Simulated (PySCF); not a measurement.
# C6H6I2, a complex of two parts: NMR shifts and interaction energy, part 3 of 4

PySCF 2.14.0. Atoms count from 0, parts from 1. The steps go on from the part before.

## 9. Counterpoise and decomposition: B3LYP-D3(BJ)/def2-SVP, 1050 fs

Job settings and geometry (Å):

```
{"job": {"kind": "inter", "xc": "B3LYP", "basis": "def2-SVP", "disp": "d3bj"}, "charge": 0, "multiplicity": 1, "parts": [{"atoms": "0-1", "charge": 0, "multiplicity": 1}, {"atoms": "2-13", "charge": 0, "multiplicity": 1}]}
I     -1.123812     0.457715    -3.345387
I     -3.143571     1.095989    -1.790054
C     -0.738385    -1.553017     0.805310
C     -1.616871    -0.908848     1.591407
C     -1.471026     0.427322     1.947739
C     -0.303335     1.102141     1.569348
C      0.708012     0.395861     0.890813
C      0.510376    -0.921440     0.550730
H     -0.874861    -2.568093     0.433224
H     -2.642514    -1.377862     1.829665
H     -2.244463     0.962808     2.423086
H     -0.195522     2.137926     1.782772
H      1.743610     0.850834     0.703862
H      1.273650    -1.387952    -0.032080
```

Level: B3LYP-D3(BJ)/def2-SVP interaction energy, counterpoise and uncorrected, gas phase.

The program printed:

```text
part 1, own basis, geometry of the cluster
coarse grid: 16056 points
cycle   1  E = -593.4637674685  dE = -6.046e+01  |g| = 3.750e+00  |ddm| = 1.168e+01
cycle   2  E = -594.4126676645  dE = -9.489e-01  |g| = 2.500e+00  |ddm| = 9.434e+00
cycle   3  E = -595.5606092608  dE = -1.148e+00  |g| = 3.454e-01  |ddm| = 3.809e+00
cycle   4  E = -595.5922178927  dE = -3.161e-02  |g| = 1.471e-01  |ddm| = 6.853e-01
cycle   5  E = -595.5995357007  dE = -7.318e-03  |g| = 7.890e-03  |ddm| = 1.775e-01
cycle   6  E = -595.5995543335  dE = -1.863e-05  |g| = 4.215e-04  |ddm| = 1.814e-02
cycle   7  E = -595.5995543816  dE = -4.813e-08  |g| = 6.811e-06  |ddm| = 9.854e-04
final grid: 28088 points
cycle   8  E = -595.5994242649  dE = -3.960e-08  |g| = 1.894e-05  |ddm| = 4.534e-04
cycle   9  E = -595.5994242650  dE = -9.345e-11  |g| = 5.369e-06  |ddm| = 3.212e-05
converged SCF energy = -595.5994242650

part 2, own basis, geometry of the cluster
coarse grid: 10240 points
cycle   1  E = -231.9854199047  dE =  8.384e-01  |g| = 3.445e-01  |ddm| = 4.412e+00
cycle   2  E = -231.9807988489  dE =  4.621e-03  |g| = 3.829e-01  |ddm| = 1.056e+00
cycle   3  E = -232.0218067561  dE = -4.101e-02  |g| = 2.384e-02  |ddm| = 5.266e-01
cycle   4  E = -232.0218153651  dE = -8.609e-06  |g| = 2.122e-02  |ddm| = 6.007e-02
cycle   5  E = -232.0219336395  dE = -1.183e-04  |g| = 7.285e-03  |ddm| = 3.172e-02
cycle   6  E = -232.0219488918  dE = -1.525e-05  |g| = 1.081e-03  |ddm| = 9.434e-03
cycle   7  E = -232.0219491836  dE = -2.918e-07  |g| = 7.767e-05  |ddm| = 1.043e-03
final grid: 99480 points
cycle   8  E = -232.0704324720  dE = -2.720e-05  |g| = 4.456e-03  |ddm| = 3.223e-02
cycle   9  E = -232.0704313960  dE =  1.076e-06  |g| = 4.951e-03  |ddm| = 1.208e-02
cycle  10  E = -232.0704381436  dE = -6.748e-06  |g| = 2.462e-04  |ddm| = 6.663e-03
cycle  11  E = -232.0704381496  dE = -6.010e-09  |g| = 1.907e-04  |ddm| = 5.263e-04
cycle  12  E = -232.0704381601  dE = -1.051e-08  |g| = 3.256e-05  |ddm| = 2.557e-04
cycle  13  E = -232.0704381604  dE = -2.749e-10  |g| = 1.237e-05  |ddm| = 5.159e-05
converged SCF energy = -232.0704381604

part 1, own basis, relaxed alone: E = -595.6006765269 (as before)

part 2, own basis, relaxed alone: E = -232.0829588284 (as before)

cluster
final grid: 127568 points
cycle   1  E = -827.6682613696  dE = -8.296e-04  |g| = 9.477e-03  |ddm| = 1.669e-01
cycle   2  E = -827.6682594584  dE =  1.911e-06  |g| = 1.020e-02  |ddm| = 3.382e-02
cycle   3  E = -827.6682925301  dE = -3.307e-05  |g| = 1.231e-03  |ddm| = 1.690e-02
cycle   4  E = -827.6682929941  dE = -4.640e-07  |g| = 3.693e-04  |ddm| = 2.209e-03
cycle   5  E = -827.6682930317  dE = -3.765e-08  |g| = 1.774e-04  |ddm| = 7.004e-04
cycle   6  E = -827.6682930408  dE = -9.032e-09  |g| = 4.726e-05  |ddm| = 2.678e-04
cycle   7  E = -827.6682930415  dE = -7.592e-10  |g| = 7.800e-06  |ddm| = 7.522e-05
converged SCF energy = -827.6682930415

part 1 in the basis of the cluster
final grid: 127568 points
cycle   1  E = -595.5997430955  dE = -3.193e-04  |g| = 1.747e-03  |ddm| = 1.152e-01
cycle   2  E = -595.5997453954  dE = -2.300e-06  |g| = 8.695e-04  |ddm| = 6.857e-03
cycle   3  E = -595.5997456009  dE = -2.054e-07  |g| = 3.469e-04  |ddm| = 1.905e-03
cycle   4  E = -595.5997456358  dE = -3.497e-08  |g| = 1.338e-04  |ddm| = 6.710e-04
cycle   5  E = -595.5997456424  dE = -6.590e-09  |g| = 2.124e-05  |ddm| = 2.390e-04
cycle   6  E = -595.5997456426  dE = -1.548e-10  |g| = 3.078e-06  |ddm| = 3.591e-05
converged SCF energy = -595.5997456426

part 2 in the basis of the cluster
final grid: 127568 points
cycle   1  E = -232.0709164977  dE = -4.789e-04  |g| = 2.272e-03  |ddm| = 6.174e-02
cycle   2  E = -232.0709193912  dE = -2.893e-06  |g| = 1.535e-03  |ddm| = 6.759e-03
cycle   3  E = -232.0709199659  dE = -5.747e-07  |g| = 5.803e-04  |ddm| = 2.827e-03
cycle   4  E = -232.0709200400  dE = -7.407e-08  |g| = 2.606e-04  |ddm| = 8.628e-04
cycle   5  E = -232.0709200589  dE = -1.897e-08  |g| = 4.936e-05  |ddm| = 3.362e-04
cycle   6  E = -232.0709200596  dE = -6.707e-10  |g| = 8.446e-06  |ddm| = 7.449e-05
converged SCF energy = -232.0709200596

Interaction energy (kcal/mol)
  counterpoise       -2.216
  uncorrected        -2.721
  dispersion part    -3.705
  deformation         8.672
  binding             6.456

Decomposition of the uncorrected value (kcal/mol)
  electrostatic       0.020
  Pauli               1.505
  orbital            -0.540
  dispersion         -3.705

Charge of each part in the cluster: -0.002 0.002
```

Wall time 31 s (1 thread of Arm Neoverse V2, shared host); peak memory 0.64 GiB.

Counterpoise interaction energy: -2.22 kcal/mol.

## 10. Nuclear shieldings: 1275 fs

Job settings and geometry (Å):

```
{"job": {"kind": "nmr", "xc": "PBE0", "basis": {"default": "pcSseg-1", "I": "def2-SVP"}, "pop": false}, "charge": 0, "multiplicity": 1, "parts": [{"atoms": "0-1", "charge": 0, "multiplicity": 1}, {"atoms": "2-13", "charge": 0, "multiplicity": 1}]}
I     -1.332526     0.793088    -3.312602
I     -3.205735     1.167924    -1.437538
C     -0.519327    -2.043497     0.396985
C     -1.411832    -1.430233     1.264658
C     -1.139061    -0.188317     1.828585
C      0.033209     0.531354     1.543855
C      0.915333    -0.056220     0.612758
C      0.615567    -1.321818     0.045432
H     -0.679954    -2.983677    -0.119635
H     -2.313543    -1.998825     1.553301
H     -1.775541     0.178434     2.594038
H      0.196316     1.582246     1.793443
H      1.748096     0.584676     0.227998
H      1.261326    -1.648436    -0.794557
```

Level: GIAO PBE0/pcSseg-1 I:def2-SVP NMR shielding, scalar relativity only through core potentials, gas phase.

The program printed:

```text
coarse grid: 61968 points
cycle   1  E = -808.1999715121  dE = -4.278e+01  |g| = 5.179e+00  |ddm| = 1.301e+01
cycle   2  E = -486.5183403364  dE =  3.217e+02  |g| = 1.798e+01  |ddm| = 4.003e+01
cycle   3  E = -789.7140541198  dE = -3.032e+02  |g| = 5.367e+00  |ddm| = 4.112e+01
cycle   4  E = -822.0036083915  dE = -3.229e+01  |g| = 2.718e+00  |ddm| = 3.759e+01
cycle   5  E = -827.0766298981  dE = -5.073e+00  |g| = 1.010e+00  |ddm| = 1.174e+01
cycle   6  E = -823.6387348308  dE =  3.438e+00  |g| = 1.978e+00  |ddm| = 4.499e+00
cycle   7  E = -827.2945167747  dE = -3.656e+00  |g| = 4.348e-01  |ddm| = 4.109e+00
cycle   8  E = -827.3167876824  dE = -2.227e-02  |g| = 3.428e-01  |ddm| = 7.103e-01
cycle   9  E = -827.3430899398  dE = -2.630e-02  |g| = 2.214e-01  |ddm| = 3.810e-01
cycle  10  E = -827.3583799351  dE = -1.529e-02  |g| = 9.703e-02  |ddm| = 3.240e-01
cycle  11  E = -827.3607779872  dE = -2.398e-03  |g| = 5.477e-02  |ddm| = 1.455e-01
cycle  12  E = -827.3616848216  dE = -9.068e-04  |g| = 1.014e-02  |ddm| = 7.509e-02
cycle  13  E = -827.3617126072  dE = -2.779e-05  |g| = 3.531e-03  |ddm| = 1.486e-02
cycle  14  E = -827.3617156672  dE = -3.060e-06  |g| = 1.425e-03  |ddm| = 4.539e-03
final grid: 127568 points
cycle  15  E = -827.3615430099  dE =  9.841e-07  |g| = 2.393e-03  |ddm| = 4.164e-03
cycle  16  E = -827.3615391709  dE =  3.839e-06  |g| = 4.317e-03  |ddm| = 6.535e-03
cycle  17  E = -827.3615446794  dE = -5.509e-06  |g| = 2.048e-04  |ddm| = 4.265e-03
cycle  18  E = -827.3615446898  dE = -1.043e-08  |g| = 3.373e-05  |ddm| = 1.972e-04
cycle  19  E = -827.3615446902  dE = -3.015e-10  |g| = 5.712e-06  |ddm| = 4.553e-05
converged SCF energy = -827.3615446902

GIAO shielding tensors (ppm)
atom      isotropic    diamagn.    paramagn.     s11        s22        s33       span
  0 I          nan         nan         nan        nan        nan        nan        nan
  1 I          nan         nan         nan        nan        nan        nan        nan
  2 C       51.269     255.433    -204.164    -64.374     37.982    180.200    244.574
  3 C       52.618     251.938    -199.320    -56.159     34.908    179.105    235.264
  4 C       53.092     251.468    -198.377    -56.069     31.158    184.185    240.253
  5 C       44.138     256.309    -212.171    -78.358     34.118    176.655    255.013
  6 C       39.203     256.315    -217.112    -83.237     30.134    170.712    253.949
  7 C       44.048     255.621    -211.573    -70.659     29.494    173.309    243.968
  8 H       23.711      30.569      -6.859     21.349     23.966     25.817      4.467
  9 H       23.732      28.311      -4.580     21.020     24.641     25.534      4.513
 10 H       24.411      30.058      -5.647     21.771     24.866     26.595      4.824
 11 H       23.356      31.155      -7.799     20.632     23.840     25.594      4.962
 12 H       23.207      31.454      -8.247     20.515     23.676     25.428      4.912
 13 H       23.551      31.096      -7.545     20.955     24.211     25.487      4.533
```

Wall time 34 s (1 thread of Arm Neoverse V2, shared host); peak memory 1 GiB.

In short: δ C6 147.7, C7 142.9, C5 142.8, C2 135.7, H12 8.51, H11 8.36 ppm.

## 11. Interaction energy: B3LYP-D3(BJ)/def2-SVP, 1275 fs

Settings changed since step 10:

```diff
@@ -1,2 +1,2 @@
-{"job": {"kind": "nmr", "xc": "PBE0", "basis": {"default": "pcSseg-1", "I": "def2-SVP"}, "pop": false}, "charge": 0, "multiplicity": 1, "parts": [{"atoms": "0-1", "charge": 0, "multiplicity": 1}, {"atoms": "2-13", "charge": 0, "multiplicity": 1}]}
+{"job": {"kind": "inter", "xc": "B3LYP", "basis": "def2-SVP", "disp": "d3bj"}, "charge": 0, "multiplicity": 1, "parts": [{"atoms": "0-1", "charge": 0, "multiplicity": 1}, {"atoms": "2-13", "charge": 0, "multiplicity": 1}]}
 I     -1.332526     0.793088    -3.312602
```

With the program's defaults for keys left out, this is: B3LYP-D3(BJ)/def2-SVP interaction energy, counterpoise and uncorrected, gas phase.

The program printed:

```text
part 1, own basis, geometry of the cluster
coarse grid: 16056 points
cycle   1  E = -593.4739457879  dE = -6.048e+01  |g| = 3.746e+00  |ddm| = 1.165e+01
cycle   2  E = -594.4436302691  dE = -9.697e-01  |g| = 2.479e+00  |ddm| = 9.382e+00
cycle   3  E = -595.5639560903  dE = -1.120e+00  |g| = 3.371e-01  |ddm| = 3.766e+00
cycle   4  E = -595.5936592699  dE = -2.970e-02  |g| = 1.472e-01  |ddm| = 6.705e-01
cycle   5  E = -595.6010162920  dE = -7.357e-03  |g| = 7.679e-03  |ddm| = 1.773e-01
cycle   6  E = -595.6010340499  dE = -1.776e-05  |g| = 4.184e-04  |ddm| = 1.767e-02
cycle   7  E = -595.6010340969  dE = -4.693e-08  |g| = 6.765e-06  |ddm| = 9.649e-04
final grid: 28088 points
cycle   8  E = -595.6008110186  dE = -4.668e-08  |g| = 4.253e-05  |ddm| = 5.441e-04
cycle   9  E = -595.6008110188  dE = -2.661e-10  |g| = 3.370e-05  |ddm| = 1.398e-04
cycle  10  E = -595.6008110191  dE = -3.142e-10  |g| = 4.205e-06  |ddm| = 5.640e-05
converged SCF energy = -595.6008110191

part 2, own basis, geometry of the cluster
coarse grid: 10240 points
cycle   1  E = -231.9924452610  dE =  7.538e-01  |g| = 3.275e-01  |ddm| = 4.333e+00
cycle   2  E = -231.9891267065  dE =  3.319e-03  |g| = 3.603e-01  |ddm| = 9.748e-01
cycle   3  E = -232.0255448983  dE = -3.642e-02  |g| = 2.528e-02  |ddm| = 4.562e-01
cycle   4  E = -232.0255263597  dE =  1.854e-05  |g| = 2.493e-02  |ddm| = 5.808e-02
cycle   5  E = -232.0257011815  dE = -1.748e-04  |g| = 6.300e-03  |ddm| = 3.380e-02
cycle   6  E = -232.0257123595  dE = -1.118e-05  |g| = 1.271e-03  |ddm| = 7.972e-03
cycle   7  E = -232.0257127740  dE = -4.145e-07  |g| = 1.004e-04  |ddm| = 1.276e-03
final grid: 99480 points
cycle   8  E = -232.0735771258  dE = -2.534e-05  |g| = 4.320e-03  |ddm| = 2.903e-02
cycle   9  E = -232.0735760428  dE =  1.083e-06  |g| = 4.824e-03  |ddm| = 1.117e-02
cycle  10  E = -232.0735824808  dE = -6.438e-06  |g| = 3.269e-04  |ddm| = 5.879e-03
cycle  11  E = -232.0735824984  dE = -1.757e-08  |g| = 2.226e-04  |ddm| = 6.324e-04
cycle  12  E = -232.0735825130  dE = -1.464e-08  |g| = 2.514e-05  |ddm| = 2.682e-04
cycle  13  E = -232.0735825132  dE = -1.171e-10  |g| = 1.426e-05  |ddm| = 3.737e-05
converged SCF energy = -232.0735825132

part 1, own basis, relaxed alone: E = -595.6006765269 (as before)

part 2, own basis, relaxed alone: E = -232.0829588284 (as before)

cluster
final grid: 127568 points
cycle   1  E = -827.6727368864  dE = -8.711e-04  |g| = 9.887e-03  |ddm| = 2.042e-01
cycle   2  E = -827.6727266948  dE =  1.019e-05  |g| = 1.157e-02  |ddm| = 3.519e-02
cycle   3  E = -827.6727710002  dE = -4.431e-05  |g| = 2.013e-03  |ddm| = 1.931e-02
cycle   4  E = -827.6727723984  dE = -1.398e-06  |g| = 4.265e-04  |ddm| = 3.442e-03
cycle   5  E = -827.6727724407  dE = -4.226e-08  |g| = 2.514e-04  |ddm| = 7.740e-04
cycle   6  E = -827.6727724595  dE = -1.884e-08  |g| = 5.853e-05  |ddm| = 3.723e-04
cycle   7  E = -827.6727724607  dE = -1.220e-09  |g| = 8.706e-06  |ddm| = 9.333e-05
cycle   8  E = -827.6727724608  dE = -4.115e-11  |g| = 2.362e-06  |ddm| = 2.137e-05
converged SCF energy = -827.6727724608

part 1 in the basis of the cluster
final grid: 127568 points
cycle   1  E = -595.6011409396  dE = -3.290e-04  |g| = 1.765e-03  |ddm| = 1.472e-01
cycle   2  E = -595.6011433038  dE = -2.364e-06  |g| = 8.592e-04  |ddm| = 8.000e-03
cycle   3  E = -595.6011434996  dE = -1.958e-07  |g| = 3.600e-04  |ddm| = 1.892e-03
cycle   4  E = -595.6011435360  dE = -3.636e-08  |g| = 1.547e-04  |ddm| = 7.268e-04
cycle   5  E = -595.6011435450  dE = -9.001e-09  |g| = 2.221e-05  |ddm| = 2.735e-04
cycle   6  E = -595.6011435451  dE = -1.695e-10  |g| = 3.164e-06  |ddm| = 3.681e-05
converged SCF energy = -595.6011435451

part 2 in the basis of the cluster
final grid: 127568 points
cycle   1  E = -232.0740810253  dE = -4.988e-04  |g| = 2.359e-03  |ddm| = 6.519e-02
cycle   2  E = -232.0740841653  dE = -3.140e-06  |g| = 1.586e-03  |ddm| = 6.872e-03
cycle   3  E = -232.0740847830  dE = -6.177e-07  |g| = 6.046e-04  |ddm| = 2.598e-03
cycle   4  E = -232.0740848609  dE = -7.791e-08  |g| = 2.981e-04  |ddm| = 9.125e-04
cycle   5  E = -232.0740848867  dE = -2.576e-08  |g| = 4.789e-05  |ddm| = 3.810e-04
cycle   6  E = -232.0740848873  dE = -6.289e-10  |g| = 8.552e-06  |ddm| = 6.868e-05
converged SCF energy = -232.0740848873

Interaction energy (kcal/mol)
  counterpoise       -2.152
  uncorrected        -2.675
  dispersion part    -3.693
  deformation         5.879
  binding             3.727

Decomposition of the uncorrected value (kcal/mol)
  electrostatic      -0.029
  Pauli               1.615
  orbital            -0.569
  dispersion         -3.693

Charge of each part in the cluster: -0.002 0.002
```

Run time: 32 s. Hardware: 1 thread of Arm Neoverse V2, shared host; peak memory 0.64 GiB.

Counterpoise interaction energy: -2.15 kcal/mol.

## 12. NMR shieldings: 1500 fs

Job settings and geometry (Å):

```
{"job": {"kind": "nmr", "xc": "PBE0", "basis": {"default": "pcSseg-1", "I": "def2-SVP"}, "pop": false}, "charge": 0, "multiplicity": 1, "parts": [{"atoms": "0-1", "charge": 0, "multiplicity": 1}, {"atoms": "2-13", "charge": 0, "multiplicity": 1}]}
I     -1.340097     1.069070    -3.174949
I     -3.417072     1.363848    -1.539413
C     -0.895431    -1.984057     0.625624
C     -1.570484    -1.728525     1.820821
C     -1.375603    -0.459858     2.416862
C     -0.567386     0.482894     1.844011
C      0.038876     0.253364     0.622290
C     -0.099648    -1.032596     0.045069
H     -0.881232    -3.029049     0.269308
H     -2.085833    -2.443102     2.412965
H     -1.901094    -0.307047     3.361103
H     -0.353836     1.356313     2.551933
H      0.620959     1.063992     0.252065
H      0.377030    -1.174396    -0.920605
```

Level: GIAO PBE0/pcSseg-1 I:def2-SVP NMR shielding, scalar relativity only through core potentials, gas phase.

The program printed:

```text
coarse grid: 61968 points
cycle   1  E = -807.2362347850  dE = -4.174e+01  |g| = 5.356e+00  |ddm| = 1.304e+01
cycle   2  E = -470.3362112724  dE =  3.369e+02  |g| = 1.915e+01  |ddm| = 4.415e+01
cycle   3  E = -782.9320078247  dE = -3.126e+02  |g| = 6.765e+00  |ddm| = 4.152e+01
cycle   4  E = -825.5960170125  dE = -4.266e+01  |g| = 1.826e+00  |ddm| = 4.322e+01
cycle   5  E = -824.8057485769  dE =  7.903e-01  |g| = 2.391e+00  |ddm| = 5.470e+00
cycle   6  E = -827.2798173389  dE = -2.474e+00  |g| = 4.796e-01  |ddm| = 3.003e+00
cycle   7  E = -827.2891851792  dE = -9.368e-03  |g| = 4.380e-01  |ddm| = 8.222e-01
cycle   8  E = -827.3453773118  dE = -5.619e-02  |g| = 1.882e-01  |ddm| = 4.799e-01
cycle   9  E = -827.3563089913  dE = -1.093e-02  |g| = 7.686e-02  |ddm| = 2.762e-01
cycle  10  E = -827.3581412515  dE = -1.832e-03  |g| = 2.722e-02  |ddm| = 1.177e-01
cycle  11  E = -827.3583259435  dE = -1.847e-04  |g| = 7.947e-03  |ddm| = 3.468e-02
cycle  12  E = -827.3583418737  dE = -1.593e-05  |g| = 3.778e-03  |ddm| = 1.239e-02
cycle  13  E = -827.3583458361  dE = -3.962e-06  |g| = 6.725e-04  |ddm| = 4.273e-03
final grid: 127568 points
cycle  14  E = -827.3583732892  dE =  7.886e-08  |g| = 9.991e-04  |ddm| = 2.379e-03
cycle  15  E = -827.3583727464  dE =  5.428e-07  |g| = 1.702e-03  |ddm| = 2.583e-03
cycle  16  E = -827.3583735714  dE = -8.250e-07  |g| = 1.275e-04  |ddm| = 1.644e-03
cycle  17  E = -827.3583735761  dE = -4.685e-09  |g| = 1.914e-05  |ddm| = 1.547e-04
cycle  18  E = -827.3583735762  dE = -1.087e-10  |g| = 5.100e-06  |ddm| = 3.035e-05
converged SCF energy = -827.3583735762

GIAO shielding tensors (ppm)
atom      isotropic    diamagn.    paramagn.     s11        s22        s33       span
  0 I          nan         nan         nan        nan        nan        nan        nan
  1 I          nan         nan         nan        nan        nan        nan        nan
  2 C       54.999     251.279    -196.281    -51.538     36.691    179.843    231.381
  3 C       46.038     254.694    -208.657    -75.966     36.950    177.130    253.097
  4 C       44.480     254.672    -210.191    -78.364     38.914    172.891    251.255
  5 C       49.533     252.401    -202.868    -63.440     40.345    171.694    235.133
  6 C       51.400     251.795    -200.395    -60.814     31.028    183.986    244.801
  7 C       53.641     253.539    -199.898    -53.270     32.138    182.056    235.327
  8 H       23.793      28.905      -5.112     20.201     25.016     26.162      5.961
  9 H       23.922      29.582      -5.659     21.542     23.249     26.976      5.434
 10 H       23.823      28.684      -4.861     20.790     23.895     26.784      5.994
 11 H       23.106      28.492      -5.386     19.308     24.584     25.426      6.118
 12 H       24.000      32.637      -8.637     21.539     23.427     27.033      5.494
 13 H       23.833      31.898      -8.064     21.654     23.457     26.389      4.735
```

Run time: 34 s. Hardware: 1 thread of Arm Neoverse V2, shared host; peak memory 1 GiB.

In short: δ C4 142.4, C3 140.9, C5 137.4, C6 135.5, H11 8.61, H8 7.92 ppm.

(Continued in part 4 of 4.)
